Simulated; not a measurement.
Breaking the C1–Cl2 bond in CH3Cl (SMILES CCl) (multiplicity 1 held, fragments rigid). Energies count from the point at 1.794 Å.
Geometry at that point (charge 0, multiplicity 1):
```xyz
5

C     -1.1320    -0.0580    -0.0264
Cl     0.6595     0.0338     0.0154
H     -1.4222    -0.7002    -0.8524
H     -1.4752    -0.4716     0.9171
H     -1.5225     0.9452    -0.1677
```

R- and RO- levels are restricted; in cc, def2 and unpolarised 6-31G sets they are followed outwards from rest. U- levels take the lowest unrestricted solution at each point, which mixes spins at long bonds. Active spaces are followed from a long bond inwards. Curves can end on different states.

Correlated levels freeze the cores.

The values were computed with Gaussian orbitals. Each number belongs to the level named beside it.

Energies in kcal/mol.

```
R (Å)  R-SCS-MP2/cc-pV(D+d)Z  U-CCSD/cc-pV(D+d)Z  CASSCF(6,4)/cc-pV(D+d)Z  FIC-MRCISD on CASSCF(6,4)/cc-pV(D+d)Z  FIC-MRCISD+Q on CASSCF(6,4)/cc-pV(D+d)Z
-----  ---------------------  ------------------  -----------------------  -------------------------------------  ---------------------------------------
1.436                   62.0                62.1                     65.6                                   62.6                                     62.8
1.615                   10.6                10.6                     12.8                                   11.1                                     11.1
1.794                    0.0                 0.0                      0.0                                    0.0                                      0.0
1.974                    6.9                 6.7                      4.3                                    6.0                                      6.1
2.153                   20.7                20.0                     15.1                                   18.3                                     18.5
2.422                   44.1                43.0                     33.7                                   38.6                                     39.0
2.692                   65.8                62.3                     49.6                                   55.7                                     56.2
3.140                   93.9                77.2                     65.4                                   73.1                                     73.8
3.589                  111.9                80.8                     71.2                                   79.8                                     80.7
4.127                  121.6                82.0                     73.1                                   82.0                                     83.0
4.845                  119.8                82.3                     73.6                                   82.6                                     83.6
5.742                  104.6                82.5                     73.7                                   82.7                                     83.8
```

Doubts at one or more of the structures used: a restricted determinant that unrestricted orbitals would lower (R-SCS-MP2/cc-pV(D+d)Z); a spin-contaminated determinant (U-CCSD/cc-pV(D+d)Z); T1 above 0.05 (U-CCSD/cc-pV(D+d)Z); the program's own flag: other amplitudes (U-CCSD/cc-pV(D+d)Z); active orbitals that take no part (CASSCF(6,4)/cc-pV(D+d)Z, FIC-MRCISD on CASSCF(6,4)/cc-pV(D+d)Z, FIC-MRCISD+Q on CASSCF(6,4)/cc-pV(D+d)Z).
